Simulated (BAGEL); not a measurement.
**One shape, several levels: C3H6Cl2 (SMILES ClCCCCl)**

We compute a comparison of 3 runs (B3LYP/6-31G*, PBE0/6-31G*, RI-MP2/6-31G*) of C3H6Cl2. 

The results are computed with BAGEL 1.2.2.

1 further run of the same task is left out (set aside as unsound or not needed).

### 1 The molecule

The species is C3H6Cl2 (11 atoms), meant as a singlet with charge 0. SMILES: `ClCCCCl`. Geometry: relaxed at PBE0-D4/def2-TZVP. This is one conformer, not always the lowest.

Bond lengths: Cl1–C2 1.782 Å, C2–C3 1.511 Å, C3–C4 1.512 Å, C4–Cl5 1.788 Å, C2–H6 1.091 Å, C2–H7 1.088 Å, C3–H8 1.095 Å, C3–H9 1.093 Å, C4–H10 1.089 Å, C4–H11 1.091 Å. Some angles: Cl1–C2–C3 110.9°, C2–C3–C4 112.7°, C3–C4–Cl5 112.2°, Cl1–C2–H6 106.8°, Cl1–C2–H7 107.0°, C3–C2–H6 111.5°, C3–C2–H7 111.5°, C2–C3–H8 109.3°, C2–C3–H9 109.8°, C4–C3–H8 107.8°.

### 2 The energy at B3LYP/6-31G(d) (density fitting with cc-pvqz-jkfit, spherical functions) (run 1)

Contents of dft.json:

```json
{ "bagel" : [

{
  "title" : "molecule",
  "basis" : "6-31gs.json",
  "df_basis" : "cc-pvqz-jkfit",
  "angstrom" : true,
  "geometry" : [
    { "atom" : "Cl", "xyz" : [       1.409440,       2.385630,      -0.286530 ] },
    { "atom" : "C", "xyz" : [       0.396080,       1.097460,       0.411850 ] },
    { "atom" : "C", "xyz" : [       0.275030,      -0.070130,      -0.540150 ] },
    { "atom" : "C", "xyz" : [      -0.537080,      -1.209850,       0.032600 ] },
    { "atom" : "Cl", "xyz" : [      -2.241360,      -0.750950,       0.315810 ] },
    { "atom" : "H", "xyz" : [       0.865770,       0.800630,       1.350320 ] },
    { "atom" : "H", "xyz" : [      -0.575420,       1.538000,       0.628070 ] },
    { "atom" : "H", "xyz" : [       1.274320,      -0.454510,      -0.770290 ] },
    { "atom" : "H", "xyz" : [      -0.166220,       0.264800,      -1.481860 ] },
    { "atom" : "H", "xyz" : [      -0.556360,      -2.055620,      -0.652790 ] },
    { "atom" : "H", "xyz" : [      -0.144200,      -1.545460,       0.992980 ] }
  ]
},

{
  "title" : "ks",
  "xc_func" : "b3lyp"
},

{
  "title" : "print",
  "file" : "orbitals.molden",
  "orbitals" : true
}

]}
```

The basis set 6-31G* is read from a file made from the Basis Set Exchange's data (not shown).

Started as:

```console
$ BAGEL_NUM_THREADS=1 BAGEL dft.json > dft.out
```

What it wrote:

```text
* using 1 threads per process

  ===============================================================
  ===============================================================

  *** Geometry ***

  { "atom" : "Cl", "xyz" : [      2.663456,      4.508187,     -0.541463 ] },
  { "atom" : "C", "xyz" : [      0.748483,      2.073899,      0.778284 ] },
  { "atom" : "C", "xyz" : [      0.519731,     -0.132526,     -1.020736 ] },
  { "atom" : "C", "xyz" : [     -1.014934,     -2.286285,      0.061605 ] },
  { "atom" : "Cl", "xyz" : [     -4.235557,     -1.419090,      0.596794 ] },
  { "atom" : "H", "xyz" : [      1.636068,      1.512971,      2.551735 ] },
  { "atom" : "H", "xyz" : [     -1.087386,      2.906399,      1.186880 ] },
  { "atom" : "H", "xyz" : [      2.408116,     -0.858899,     -1.455637 ] },
  { "atom" : "H", "xyz" : [     -0.314110,      0.500399,     -2.800310 ] },
  { "atom" : "H", "xyz" : [     -1.051368,     -3.884559,     -1.233594 ] },
  { "atom" : "H", "xyz" : [     -0.272499,     -2.920496,      1.876460 ] },

  Number of auxiliary basis functions:      920

  Since a DF basis is specified, we compute 2- and 3-index integrals:
    o Being stored without compression. Storage requirement is 0.060 GB

  Number of basis functions:       90
  Number of electrons      :       58

    * METHOD: MOLECULE                             0.81

  *** Kohn-Sham DFT ***

    * Removing 23189 points whose weight is below 1.00e-10
    * Grid points: 140777

  === Nuclear Repulsion ===
   267.6069593409

       - DIIS with orbital gradients will be used.

  === KS iteration (b3lyp / 6-31gs.json) ===
      0      -1010.83502843          0.12998921           0.60
      1      -1006.80507382          0.11895250           0.68
      2       -960.58916884          0.17491800           0.60
      3      -1007.62207407          0.15847308           0.58
      4      -1030.39705217          0.08509160           0.63
      5      -1037.65690512          0.02572049           0.81
      6      -1038.07359589          0.01918319           0.73
      7      -1038.30112877          0.00446280           0.78
      8      -1038.32151671          0.00149834           0.85
      9      -1038.32338409          0.00069022           0.81
     10      -1038.32375485          0.00009140           0.81
     11      -1038.32376463          0.00001796           0.64
     12      -1038.32376491          0.00001020           0.63
     13      -1038.32376497          0.00000188           0.64
     14      -1038.32376498          0.00000072           0.63
     15      -1038.32376498          0.00000024           0.63
     16      -1038.32376498          0.00000005           0.90
     17      -1038.32376498          0.00000001           0.85
     18      -1038.32376498          0.00000001           0.90
    * SCF iteration converged.

    * Permanent dipole moment:
           (   -0.307269,     0.774968,    -0.108390) a.u.

    * METHOD: KS                                  14.66

    * METHOD: PRINT                                0.02

  ===============================================================
```

Run time: 16 s. Hardware: 1 thread of Intel Xeon 6975P-C (Granite Rapids), shared host; peak memory 0.65 GiB.

### 3 A single-point energy at PBE0/6-31G(d) (density fitting with cc-pvqz-jkfit, spherical functions) (run 2)

Contents of dft.json:

```json
{ "bagel" : [

{
  "title" : "molecule",
  "basis" : "6-31gs.json",
  "df_basis" : "cc-pvqz-jkfit",
  "angstrom" : "true",
  "geometry" : [
    { "atom" : "Cl", "xyz" : [    1.409440,    2.385630,   -0.286530 ] },
    { "atom" : "C", "xyz" : [    0.396080,    1.097460,    0.411850 ] },
    { "atom" : "C", "xyz" : [    0.275030,   -0.070130,   -0.540150 ] },
    { "atom" : "C", "xyz" : [   -0.537080,   -1.209850,    0.032600 ] },
    { "atom" : "Cl", "xyz" : [   -2.241360,   -0.750950,    0.315810 ] },
    { "atom" : "H", "xyz" : [    0.865770,    0.800630,    1.350320 ] },
    { "atom" : "H", "xyz" : [   -0.575420,    1.538000,    0.628070 ] },
    { "atom" : "H", "xyz" : [    1.274320,   -0.454510,   -0.770290 ] },
    { "atom" : "H", "xyz" : [   -0.166220,    0.264800,   -1.481860 ] },
    { "atom" : "H", "xyz" : [   -0.556360,   -2.055620,   -0.652790 ] },
    { "atom" : "H", "xyz" : [   -0.144200,   -1.545460,    0.992980 ] }
  ]
},
{
  "title" : "ks",
  "xc_func" : "pbe0"
},
{
  "title" : "print",
  "file" : "orbitals.molden",
  "orbitals" : "true"
}

]}
```

The basis set 6-31G* is read from a file made from the Basis Set Exchange's data (not shown).

Started as:

```console
$ BAGEL_NUM_THREADS=1 BAGEL dft.json > dft.out
```

What it wrote:

```text
* using 1 threads per process

  ===============================================================
  ===============================================================

  *** Geometry ***

  { "atom" : "Cl", "xyz" : [      2.663456,      4.508187,     -0.541463 ] },
  { "atom" : "C", "xyz" : [      0.748483,      2.073899,      0.778284 ] },
  { "atom" : "C", "xyz" : [      0.519731,     -0.132526,     -1.020736 ] },
  { "atom" : "C", "xyz" : [     -1.014934,     -2.286285,      0.061605 ] },
  { "atom" : "Cl", "xyz" : [     -4.235557,     -1.419090,      0.596794 ] },
  { "atom" : "H", "xyz" : [      1.636068,      1.512971,      2.551735 ] },
  { "atom" : "H", "xyz" : [     -1.087386,      2.906399,      1.186880 ] },
  { "atom" : "H", "xyz" : [      2.408116,     -0.858899,     -1.455637 ] },
  { "atom" : "H", "xyz" : [     -0.314110,      0.500399,     -2.800310 ] },
  { "atom" : "H", "xyz" : [     -1.051368,     -3.884559,     -1.233594 ] },
  { "atom" : "H", "xyz" : [     -0.272499,     -2.920496,      1.876460 ] },

  Number of auxiliary basis functions:      920

  Since a DF basis is specified, we compute 2- and 3-index integrals:
    o Being stored without compression. Storage requirement is 0.060 GB

  Number of basis functions:       90
  Number of electrons      :       58

    * METHOD: MOLECULE                             1.27

  *** Kohn-Sham DFT ***

    * Removing 23189 points whose weight is below 1.00e-10
    * Grid points: 140777

  === Nuclear Repulsion ===
   267.6069593409

       - DIIS with orbital gradients will be used.

  === KS iteration (pbe0 / 6-31gs.json) ===
      0      -1010.35698466          0.12971081           0.90
      1      -1006.85826818          0.11941980           0.71
      2       -959.52635626          0.18843705           0.82
      3      -1013.52722656          0.15372041           0.74
      4      -1028.66209030          0.08231178           0.91
      5      -1037.17029745          0.02859494           0.91
      6      -1037.63716141          0.01734798           0.91
      7      -1037.83715365          0.00366995           0.93
      8      -1037.84915404          0.00105534           0.94
      9      -1037.84995538          0.00045850           0.84
     10      -1037.85011648          0.00005363           0.72
     11      -1037.85011913          0.00001102           0.82
     12      -1037.85011927          0.00000245           0.87
     13      -1037.85011928          0.00000095           0.73
     14      -1037.85011928          0.00000037           0.70
     15      -1037.85011928          0.00000011           0.69
     16      -1037.85011928          0.00000004           0.76
     17      -1037.85011928          0.00000001           0.80
     18      -1037.85011928          0.00000000           0.80
    * SCF iteration converged.

    * Permanent dipole moment:
           (   -0.317054,     0.786793,    -0.106976) a.u.

    * METHOD: KS                                  16.48

    * METHOD: PRINT                                0.01

  ===============================================================
```

Wall time 18 s (1 thread of Intel Xeon 6975P-C (Granite Rapids), shared host); peak memory 0.64 GiB.

### 4 The energy at RI-MP2/6-31G(d) (density fitting with cc-pvqz-jkfit, spherical functions) (run 3)

Contents of mp2.json:

```json
{ "bagel": [

{
  "title": "molecule",
  "basis": "6-31gs.json",
  "df_basis": "cc-pvqz-jkfit",
  "angstrom": "true",
  "geometry": [
    { "atom": "Cl", "xyz": [    1.409440,    2.385630,   -0.286530 ] },
    { "atom": "C", "xyz": [    0.396080,    1.097460,    0.411850 ] },
    { "atom": "C", "xyz": [    0.275030,   -0.070130,   -0.540150 ] },
    { "atom": "C", "xyz": [   -0.537080,   -1.209850,    0.032600 ] },
    { "atom": "Cl", "xyz": [   -2.241360,   -0.750950,    0.315810 ] },
    { "atom": "H", "xyz": [    0.865770,    0.800630,    1.350320 ] },
    { "atom": "H", "xyz": [   -0.575420,    1.538000,    0.628070 ] },
    { "atom": "H", "xyz": [    1.274320,   -0.454510,   -0.770290 ] },
    { "atom": "H", "xyz": [   -0.166220,    0.264800,   -1.481860 ] },
    { "atom": "H", "xyz": [   -0.556360,   -2.055620,   -0.652790 ] },
    { "atom": "H", "xyz": [   -0.144200,   -1.545460,    0.992980 ] }
  ]
},
{
  "title": "hf"
},
{
  "title": "mp2",
  "ncore": 13
}

]}
```

The basis set 6-31G* is read from a file made from the Basis Set Exchange's data (not shown).

Started as:

```console
$ BAGEL_NUM_THREADS=1 BAGEL mp2.json > mp2.out
```

What it wrote:

```text
* using 1 threads per process

  ===============================================================
  ===============================================================

  *** Geometry ***

  { "atom" : "Cl", "xyz" : [      2.663456,      4.508187,     -0.541463 ] },
  { "atom" : "C", "xyz" : [      0.748483,      2.073899,      0.778284 ] },
  { "atom" : "C", "xyz" : [      0.519731,     -0.132526,     -1.020736 ] },
[... 7 lines of this table left out ...]
  { "atom" : "H", "xyz" : [     -0.272499,     -2.920496,      1.876460 ] },

  Number of auxiliary basis functions:      920

  Since a DF basis is specified, we compute 2- and 3-index integrals:
    o Being stored without compression. Storage requirement is 0.060 GB

  Number of basis functions:       90
  Number of electrons      :       58

    * METHOD: MOLECULE                             1.60

  *** RHF ***

  === Nuclear Repulsion ===
   267.6069593409

      * DIIS with orbital gradients will be used.

  === RHF iteration (6-31gs.json) ===
      0      -1035.97938203          0.00992848           0.21
      1      -1036.05551222          0.00273362           0.23
      2      -1036.06134632          0.00096049           0.24
[... 9 lines of this table left out ...]
     12      -1036.06213358          0.00000000           0.27
    * SCF iteration converged.

    * Permanent dipole moment:
           (   -0.342938,     0.846725,    -0.118533) a.u.

    * METHOD: HF                                   3.51

  *** RHF ***

  === Nuclear Repulsion ===
   267.6069593409

      * DIIS with orbital gradients will be used.

  === RHF iteration (6-31gs.json) ===
      0      -1036.06213358          0.00000000           0.28
    * SCF iteration converged.

    * Permanent dipole moment:
           (   -0.342938,     0.846725,    -0.118534) a.u.

  === DF-MP2 calculation ===

    * freezing 13 orbitals
    * 3-index integral transformation done
    * assembly done

      MP2 correlation energy:   -0.6447119516      0.10

      MP2 total energy:       -1036.7068455322

    * METHOD: MP2                                  0.67

  ===============================================================
```

Wall time 6.3 s (1 thread of Intel Xeon 6975P-C (Granite Rapids), shared host); peak memory 0.23 GiB.

### 5 All runs side by side

```csv
run,level,frozen core orbitals,energy (Eh),dipole moment (D),HOMO energy (eV),LUMO energy (eV),wall time
1,"B3LYP/6-31G* (density fitting with cc-pvqz-jkfit, spherical functions)",–,-1038.323765,2.14,-7.95,0.67,16 s
2,"PBE0/6-31G* (density fitting with cc-pvqz-jkfit, spherical functions)",–,-1037.850119,2.17,-8.26,0.90,18 s
3,"RI-MP2/6-31G* (density fitting with cc-pvqz-jkfit, spherical functions)",13,-1036.706846,–,–,–,6.3 s
```

### 6 Outcome

```
                                           quantity           value
                                run 3: total energy  -1036.70685 Eh
run 3: correlation energy (13 core orbitals frozen)      -644.7 mEh
```

Totals of different functionals can't be ranked against each other. All runs together took 41 s, the longest 18 s.
